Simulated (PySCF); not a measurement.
# C₄H₈FN: a tour of settings, part 2 of 2

PySCF 2.14.0. Atoms count from 0. The steps go on from the part before.

## 5. Shielding tensors: PBE0/pcSseg-1

Job settings and geometry (Å):

```
{"job": {"kind": "nmr", "xc": "PBE0", "basis": "pcSseg-1", "pop": true, "grid": 4}, "charge": 0, "multiplicity": 1}
N      1.962941     0.130092     0.949825
C      0.925792    -0.710145     0.379091
C     -0.031557     0.022609    -0.545388
C     -1.154312     0.846905     0.031665
C     -1.447606    -0.431044    -0.683442
F     -2.030734    -0.358087    -1.915226
H      1.545112     0.897758     1.465630
H      2.536182     0.530877     0.214922
H      1.418210    -1.519413    -0.167799
H      0.365430    -1.151221     1.208216
H      0.429519     0.411303    -1.446396
H     -1.289336     0.862691     1.102749
H     -1.418059     1.768188    -0.464211
H     -1.812260    -1.300986    -0.151801
```

With the program's defaults for keys left out, this is: GIAO PBE0/pcSseg-1 NMR shielding, non-relativistic, gas phase.

Standard output:

```text
coarse grid: 11456 points
cycle   1  E = -311.3136668616  dE =  7.836e-01  |g| = 5.391e-01  |ddm| = 3.194e+00
cycle   2  E = -311.2909521580  dE =  2.271e-02  |g| = 6.828e-01  |ddm| = 9.459e-01
cycle   3  E = -311.3700975040  dE = -7.915e-02  |g| = 6.276e-02  |ddm| = 5.281e-01
cycle   4  E = -311.3707252712  dE = -6.278e-04  |g| = 2.868e-02  |ddm| = 6.877e-02
cycle   5  E = -311.3709035946  dE = -1.783e-04  |g| = 5.501e-03  |ddm| = 2.830e-02
cycle   6  E = -311.3709092759  dE = -5.681e-06  |g| = 1.996e-03  |ddm| = 5.914e-03
final grid: 296808 points
cycle   7  E = -311.4105713672  dE = -3.507e-05  |g| = 9.431e-03  |ddm| = 2.933e-02
cycle   8  E = -311.4105587770  dE =  1.259e-05  |g| = 1.260e-02  |ddm| = 1.785e-02
cycle   9  E = -311.4105910817  dE = -3.230e-05  |g| = 9.807e-04  |ddm| = 9.895e-03
cycle  10  E = -311.4105912366  dE = -1.548e-07  |g| = 2.087e-04  |ddm| = 8.519e-04
cycle  11  E = -311.4105912424  dE = -5.843e-09  |g| = 6.219e-05  |ddm| = 1.636e-04
cycle  12  E = -311.4105912432  dE = -7.547e-10  |g| = 2.009e-05  |ddm| = 6.720e-05
converged SCF energy = -311.4105912432

GIAO shielding tensors (ppm)
atom      isotropic    diamagn.    paramagn.     s11        s22        s33       span
  0 N      230.142     316.422     -86.280    204.699    231.178    254.550     49.851
  1 C      137.453     242.994    -105.541    112.779    143.375    156.204     43.425
  2 C      159.168     250.926     -91.759    119.171    150.795    207.537     88.366
  3 C      174.620     252.711     -78.091    147.878    162.741    213.241     65.363
  4 C      111.993     249.180    -137.186     56.955     82.967    196.058    139.103
  5 F      405.470     469.485     -64.015    362.583    401.932    451.895     89.312
  6 H       30.933      32.389      -1.456     24.033     29.804     38.963     14.930
  7 H       31.296      31.608      -0.312     24.999     28.443     40.447     15.448
  8 H       28.218      29.212      -0.994     22.343     28.662     33.649     11.306
  9 H       30.147      30.316      -0.169     23.935     31.333     35.174     11.239
 10 H       30.557      32.187      -1.630     25.171     29.241     37.261     12.090
 11 H       31.492      31.559      -0.067     26.813     27.896     39.767     12.955
 12 H       30.736      30.593       0.143     25.562     27.395     39.251     13.689
 13 H       27.456      31.006      -3.550     22.105     28.420     31.842      9.737
```

Run time: 24 s. Hardware: 1 thread of Arm Neoverse V1, shared host; peak memory 0.73 GiB.

Key values: δ C4 74.9, C1 49.5, C2 27.8, C3 12.3, H13 4.26, H8 3.50 ppm.

## 6. NMR shieldings: B97-2/pcSseg-1

Settings changed since step 5:

```diff
@@ -1,2 +1,2 @@
-{"job": {"kind": "nmr", "xc": "PBE0", "basis": "pcSseg-1", "pop": true, "grid": 4}, "charge": 0, "multiplicity": 1}
+{"job": {"kind": "nmr", "xc": "B97-2", "basis": "pcSseg-1", "pop": false, "scf": {"conv": 1e-08}}, "charge": 0, "multiplicity": 1}
 N      1.962941     0.130092     0.949825
```

Level: GIAO B97-2/pcSseg-1 NMR shielding, non-relativistic, gas phase.

Standard output:

```text
final grid: 110408 points
cycle   1  E = -311.5916800123  dE =  7.527e-01  |g| = 5.664e-01  |ddm| = 3.201e+00
cycle   2  E = -311.5595198197  dE =  3.216e-02  |g| = 7.412e-01  |ddm| = 1.018e+00
cycle   3  E = -311.6530369467  dE = -9.352e-02  |g| = 6.772e-02  |ddm| = 5.824e-01
cycle   4  E = -311.6538146251  dE = -7.777e-04  |g| = 2.958e-02  |ddm| = 7.532e-02
cycle   5  E = -311.6540046575  dE = -1.900e-04  |g| = 5.533e-03  |ddm| = 2.900e-02
cycle   6  E = -311.6540103666  dE = -5.709e-06  |g| = 2.124e-03  |ddm| = 6.233e-03
cycle   7  E = -311.6540112759  dE = -9.092e-07  |g| = 2.793e-04  |ddm| = 2.106e-03
cycle   8  E = -311.6540112919  dE = -1.602e-08  |g| = 6.945e-05  |ddm| = 3.689e-04
cycle   9  E = -311.6540112928  dE = -8.812e-10  |g| = 3.230e-05  |ddm| = 8.442e-05
converged SCF energy = -311.6540112928

GIAO shielding tensors (ppm)
atom      isotropic    diamagn.    paramagn.     s11        s22        s33       span
  0 N      228.019     316.255     -88.236    202.570    229.332    252.154     49.583
  1 C      136.810     243.212    -106.402    112.320    142.502    155.609     43.289
  2 C      158.988     251.160     -92.173    119.836    150.233    206.895     87.059
  3 C      174.055     252.830     -78.775    147.647    162.262    212.255     64.608
  4 C      112.016     249.372    -137.355     57.370     83.462    195.217    137.846
  5 F      404.198     469.791     -65.593    360.845    401.368    450.381     89.535
  6 H       31.032      32.545      -1.513     24.239     29.936     38.920     14.682
  7 H       31.385      31.703      -0.318     25.179     28.602     40.373     15.194
  8 H       28.341      29.342      -1.001     22.538     28.793     33.692     11.154
  9 H       30.239      30.569      -0.329     24.108     31.425     35.185     11.077
 10 H       30.674      32.427      -1.753     25.345     29.401     37.276     11.932
 11 H       31.593      31.800      -0.206     26.961     28.083     39.736     12.776
 12 H       30.845      30.731       0.114     25.733     27.588     39.212     13.479
 13 H       27.573      31.184      -3.610     22.241     28.545     31.935      9.694
```

Run time: 12 s. Hardware: 1 thread of Arm Neoverse V1, shared host; peak memory 0.75 GiB.

This run: δ C4 74.2, C1 49.4, C2 27.2, C3 12.1, H13 4.25, H8 3.48 ppm.

## 7. Summary of results

What follows sums up all 2 parts.

| quantity | value |
| --- | --- |
| ¹³C shifts against TMS (PBE0/pcSseg-1) | 74.9, 49.5, 27.8, 12.3 ppm |
| ¹H shifts against TMS (PBE0/pcSseg-1, means over atoms taken as alike) | 4.26, 3.50, 1.57, 1.16, 0.98, 0.60, 0.23 ppm |
| ¹⁵N shifts against NH3 (PBE0/pcSseg-1) | 37.6 ppm |
| ¹⁹F shifts against CFCl3 (PBE0/pcSseg-1) | -234.5 ppm |
| potential on the surface of density 0.002 e/bohr³, 1st and 99th percentile | -1.68 V and 1.34 V |
| lowest singlet (PBE0/def2-SVPD) | 6.33 eV (196 nm), f = 0.024 |
| brightest single state of those computed | state 6, 8.11 eV, f = 0.026 |
| lowest triplet | 6.05 eV |
| largest coupling of the table (BLYP/6-31++G**) | ¹J(C,F) C4–F5, -230.1 Hz |

In words: Single values in the summary come from the first sound run of each kind (PBE0/pcSseg-1; PBE0/def2-SVPD; BLYP/6-31++G**), which need not be the best level. The most deshielded hydrogen is H13 (hydrogen on a three-membered-ring carbon bearing a halogen), at 4.26 ppm: its carbon carries F, an electronegative neighbour. At PBE0/pcSseg-1: The largest span, 139 ppm, is at C4, where the paramagnetic term is -137 ppm. The lowest singlet, at 6.33 eV, is HOMO→LUMO 0.95 and is weak; of the 6 states computed, the strongest absorption comes from state 6 at 8.11 eV (the last computed, so partners may be missing). The lowest triplet lies 0.29 eV below the lowest singlet (triplets in Tamm-Dancoff, singlets in full TDDFT). At PBE0/def2-SVPD, states above −ε(HOMO) (6.99 eV) lie where TDDFT describes them poorly and they hang on the basis; the brightest is among them. Of the pairs tabulated at BLYP/6-31++G**, C4–F5 couples most strongly (-230.1 Hz; Fermi contact -262.7 Hz). Couplings across rotatable bonds belong to this one conformer; where others are populated, the observed values are averages. Couplings from bases without tight functions are rough.
